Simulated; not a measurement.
For Al2CdS4 (I-4, No. 82), PBE-D3(BJ) (PAW) gives:

- lattice parameter a: 5.524 Å
- c axis length: 10.110 Å
- cohesive energy: 4.10 eV/atom

What does r²SCAN-D4 (plane waves, PAW) give for the same quantities?


- lattice constant a: 5.564 Å (goes up by 0.7 %)
- lattice parameter c: 10.117 Å (goes up by 0.1 %)
- cohesive energy: 4.14 eV/atom (rises by 0.04 eV/atom)

Changes are worked out from the printed values.

Unless a cell is named, each level is at its own relaxed cell (PBE-D3(BJ) 22.04, r²SCAN-D4 22.37 Å³/atom).

The program's density-functional and Hartree–Fock values are scalar-relativistic unless marked +SOC, with PAW data made under PBE.
